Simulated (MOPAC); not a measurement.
# AM1 run of BCl2 (SMILES Cl[B]Cl)

Aim: the adiabatic ionisation energy of BCl2 at AM1, from 2 runs. 

The results are computed with MOPAC 23.2.5.

7 further runs of the same task are left out: 7 set aside as unsound or not needed.

## (1) The structure to begin with

The species is BCl2 (3 atoms), meant as a doublet with charge 0. As SMILES, `Cl[B]Cl`. All atoms were displaced at random from a relaxed shape. The run starts from this shape.

Bond lengths: Cl1–B2 1.715 Å, B2–Cl3 1.737 Å. Angles: Cl1–B2–Cl3 124.9°.

## (2) A structure relaxation at AM1

File run.mop:

```
AM1 MULLIK GNORM=0.02 PRECISE DOUBLET DISP CYCLES=300 THREADS=1 AUX(PRECISION=6)
BCl2, AM1

Cl     0.370729    -1.523144     0.030298
B     -0.471416    -0.057037    -0.258740
Cl     0.093883     1.521049     0.195789
```

Launch:

```console
$ mopac run.mop
```

run.out (excerpt; [...] marks lines left out):

```text
MOPAC v23.2.5
AM1 CALCULATION RESULTS
[...]
 *  GNORM      - EXIT WHEN GRADIENT NORM DROPS BELOW 0.020
[...]
           Empirical Formula: Cl2 B  =     3 atoms
      MOLECULAR POINT GROUP   :   C2v
[...]
 CYCLE:     1 TIME:   0.004 TIME LEFT:  2.00D  GRAD.:    54.774 HEAT: -24.56125
[...]
 CYCLE:     9 TIME:   0.000 TIME LEFT:  2.00D  GRAD.:     0.007 HEAT: -30.35215
[...]
     SCF FIELD WAS ACHIEVED
[...]
                              SUM =        -30.35215 KCAL/MOL = FINAL HEAT OF FORMATION
          TOTAL ENERGY            =       -817.82908 EV
          ELECTRONIC ENERGY       =      -1348.37913 EV
          CORE-CORE REPULSION     =        530.55005 EV
          COSMO AREA              =         94.19 SQUARE ANGSTROMS
          COSMO VOLUME            =         77.39 CUBIC ANGSTROMS
          GRADIENT NORM           =          0.00714          =       0.00412 PER ATOM
          IONIZATION POTENTIAL    =          8.870196 EV
          ALPHA SOMO LUMO (EV)    =         -8.870  0.859
          BETA  SOMO LUMO (EV)    =        -12.369 -0.298
          NO. OF ALPHA ELECTRONS  =          9
          NO. OF BETA  ELECTRONS  =          8
          MOLECULAR WEIGHT        =         81.7160         POINT GROUP:  C2v
[...]
                             CARTESIAN COORDINATES
   1   Cl        0.311102081    -1.560530917    -0.004522407
   2    B       -0.240250248    -0.033484998    -0.136088146
   3   Cl        0.025863145     1.545430802     0.162882621
           Empirical Formula: Cl2 B  =     3 atoms
      MOLECULAR POINT GROUP   :   C2v
[...]
              NET ATOMIC CHARGES AND DIPOLE CONTRIBUTIONS
  ATOM NO.   TYPE          CHARGE      No. of ELECS.   s-Pop       p-Pop
    1         Cl          -0.070939        7.0709     1.97442     5.09652
    2          B           0.141879        2.8581     1.53844     1.31968
    3         Cl          -0.070940        7.0709     1.97442     5.09652
 DIPOLE           X         Y         Z       TOTAL
 POINT-CHG.    -0.279    -0.018    -0.147     0.315
 HYBRID         0.413     0.026     0.218     0.468
 SUM            0.135     0.009     0.071     0.152
[...]
                    (S**2)  =    0.756231
[...]
 * JOB ENDED NORMALLY *
[...]
```

Run time: 0.06 s. Hardware: 1 thread of Arm Neoverse N1, shared host.

Steps, from the record of the run:

```
step  energy from the first frame kept (eV)  largest force (eV/Å)
   0                                 0.0000                1.8058
   1                                -0.1143                1.0754
   2                                -0.1837                0.5481
   3                                -0.2388                0.3953
   4                                -0.2506                0.1163
   5                                -0.2511                0.0328
   6                                -0.2511                0.0052
   7                                -0.2511                0.0010
   8                                -0.2511                0.0003
```

After the run. Bond lengths: Cl1–B2 1.629 Å, B2–Cl3 1.629 Å. Angles: Cl1–B2–Cl3 147.0°.

## (3) The singlet cation: a structure relaxation at AM1

File job.mop:

```
AM1 DISP GNORM=0.05 CYCLES=300 CHARGE=1 AUX(PRECISION=9) THREADS=1
optimise of BCl2

Cl     0.311102 +1    -1.560531 +1    -0.004522 +1
B     -0.240250 +1    -0.033485 +1    -0.136088 +1
Cl     0.025863 +1     1.545431 +1     0.162883 +1
```

Launch:

```console
$ mopac job.mop
```

job.out (excerpt; [...] marks lines left out):

```text
MOPAC v23.2.5
AM1 CALCULATION RESULTS
[...]
 *  GNORM      - EXIT WHEN GRADIENT NORM DROPS BELOW 0.050
[...]
           Empirical Formula: Cl2 B  =     3 atoms
      MOLECULAR POINT GROUP   :   C2v
[...]
 CYCLE:     1 TIME:   0.004 TIME LEFT:  2.00D  GRAD.:   114.546 HEAT:  169.3743
[...]
 CYCLE:     9 TIME:   0.004 TIME LEFT:  2.00D  GRAD.:     0.048 HEAT:  150.1490
[...]
     SCF FIELD WAS ACHIEVED
[...]
                              SUM =        150.14898 KCAL/MOL = FINAL HEAT OF FORMATION
          TOTAL ENERGY            =       -810.00181 EV
          ELECTRONIC ENERGY       =      -1365.68692 EV
          CORE-CORE REPULSION     =        555.68511 EV
          COSMO AREA              =         91.64 SQUARE ANGSTROMS
          COSMO VOLUME            =         74.63 CUBIC ANGSTROMS
          GRADIENT NORM           =          0.04834          =       0.02791 PER ATOM
          IONIZATION POTENTIAL    =         19.431232 EV
          HOMO LUMO ENERGIES (EV) =        -19.431 -7.346
          NO. OF FILLED LEVELS    =          8
          MOLECULAR WEIGHT        =         81.7160         POINT GROUP:  D*h
[...]
                             CARTESIAN COORDINATES
   1   Cl        0.217545167    -1.518365739    -0.048905246
   2    B        0.080058902    -0.013175576     0.032608636
   3   Cl       -0.057450649     1.492051135     0.114114120
           Empirical Formula: Cl2 B  =     3 atoms
      MOLECULAR POINT GROUP   :   D*h
[...]
              NET ATOMIC CHARGES AND DIPOLE CONTRIBUTIONS
  ATOM NO.   TYPE          CHARGE      No. of ELECS.   s-Pop       p-Pop
    1         Cl           0.415514        6.5845     1.96728     4.61720
    2          B           0.169013        2.8310     1.22038     1.61060
    3         Cl           0.415473        6.5845     1.96729     4.61724
 DIPOLE           X         Y         Z       TOTAL
 POINT-CHG.     0.000    -0.000    -0.000     0.000
 HYBRID         0.000     0.000     0.000     0.000
 SUM            0.000    -0.000    -0.000     0.000
[...]
 * JOB ENDED NORMALLY *
[...]
```

Wall time 0.06 s (1 thread of Arm Neoverse N1, shared host).

Steps, from the record of the run:

```
step  energy from the first frame kept (eV)  largest force (eV/Å)
   0                                 0.0000                3.2964
   1                                -0.4776                1.9428
   2                                -0.6337                2.6647
   3                                -0.7892                1.4423
   4                                -0.8306                0.4066
   5                                -0.8336                0.0702
   6                                -0.8337                0.0152
   7                                -0.8337                0.0109
   8                                -0.8337                0.0015
```

After the run. Bond lengths: Cl1–B2 1.514 Å, B2–Cl3 1.514 Å. Angles: Cl1–B2–Cl3 180.0°.

## (4) Results

At AM1:

| quantity | value |
| --- | --- |
| run 1, AM1: total energy at the end | -30.05466 Eh |
| run 1, AM1: dipole moment | 0.15 D |
| run 1, AM1: HOMO energy (over α and β) | -8.87 eV |
| run 1, AM1: LUMO energy (over α and β) | -0.30 eV |
| run 1, AM1: heat of formation | -30.4 kcal/mol |
| run 1, AM1: ⟨S²⟩ | 0.756 |
| singlet cation: total energy at the end | -29.76702 Eh |
| singlet cation: HOMO energy | -19.43 eV |
| singlet cation: LUMO energy | -7.35 eV |
| singlet cation: HOMO–LUMO gap | 12.09 eV |
| singlet cation: heat of formation | 150.1 kcal/mol |
| adiabatic ionisation energy (to the singlet cation, no zero-point term) | 7.827 eV |

What this shows: The adiabatic ionisation energy (to the singlet cation, no zero-point term) is 7.83 eV (755 kJ/mol). The optimisation (run 1, AM1) took 8 steps and changed the energy by -0.251 eV. Mulliken charges (run 1, AM1) run from -0.14 on Cl1 to +0.27 on B2. The optimisation (singlet cation) took 8 steps and changed the energy by -0.834 eV.
